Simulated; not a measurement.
Reaction (hydrogenolysis of a C–O bond): `OC(Cl)CF` + H₂ → `FCCCl` + H₂O

Computed with an electronic-structure code on PBE0-D4/def2-TZVP structures; ΔE is electronic, products minus reactants. CCSD(T)/CBS adds triple-zeta CCSD(T) − MP2 to the extrapolated MP2 energy (def2 sets, frozen cores). This one scheme is used for every species. Functionals use def2-TZVPP. B3LYP here is the variant with VWN-RPA as its local correlation; programs differ in this. Each species was taken in one conformer, which may not be the lowest.

| level | ΔE (kJ/mol) | difference from CCSD(T)/CBS |
| --- | --- | --- |
| PBE-D4 | -72.3 | 16.3 |
| r2SCAN-D4 | -71.9 | 16.7 |
| PBE0-D4 | -80.7 | 7.9 |
| B3LYP-D4 | -78.6 | 10.0 |
| ωB97M-V | -79.1 | 9.5 |
| PBE | -76.3 | 12.3 |
| r2SCAN | -72.8 | 15.8 |
| HF/def2-TZVPP | -98.8 | -10.2 |
| SCS-MP2/def2-TZVPP | -87.2 | 1.4 |
| CCSD/def2-TZVPP | -89.8 | -1.2 |
| CCSD(T)/def2-TZVPP | -84.4 | 4.2 |
| HF/def2-QZVPP | -99.9 | -11.3 |
| SCS-MP2/def2-QZVPP | -90.1 | -1.5 |
| HF/CBS(def2) | -100.1 | -11.5 |
| MP2/CBS(def2) | -90.1 | -1.5 |
| CCSD/CBS(def2) | -93.9 | -5.3 |
| CCSD(T)/CBS | -88.6 | 0 |

Largest T1 diagnostic among the species: 0.011.

From PBE to PBE0 (25 % exact exchange), in def2-TZVPP and without D4, ΔE moves by −7.7 kJ/mol. In def2-TZVPP, CCSD(T) changes the Hartree–Fock value by +14.4 kJ/mol (the triples alone add +5.3 kJ/mol) and MP2 changes it by +12.8 kJ/mol. The D4 term adds +6.3 kJ/mol with B3LYP and +3.3 kJ/mol with PBE0; it sums over pairs of atoms, weighted by their polarisabilities, and B3LYP, whose exchange is more repulsive, gets the larger term.

CCSD(T)/CBS has its own doubt, a few kJ/mol and more with outer-core shells, so smaller differences from it don't rank the levels.

Wall times of runs on species here (2 to 9 atoms): B97M-V/def2-TZVPP single point (3 runs), 0.15 to 4.2 s each on 2 to 4 threads; PBE0-D4/def2-TZVPP single point (4 runs), 0.05 to 2.1 s each on 2 to 4 threads; CCSD(T)/def2-QZVPP single point (3 runs), 0.15 to 8 s each on 2 threads, plus one NVIDIA H100 GPU for one of the runs; MP2/def2-QZVPP single point, 12 s on 4 threads. They ran on AMD EPYC 7R13 or Intel Xeon Platinum 8581C (where recorded). Some hosts and some GPUs were shared, so the times are rough. The program was a development build.
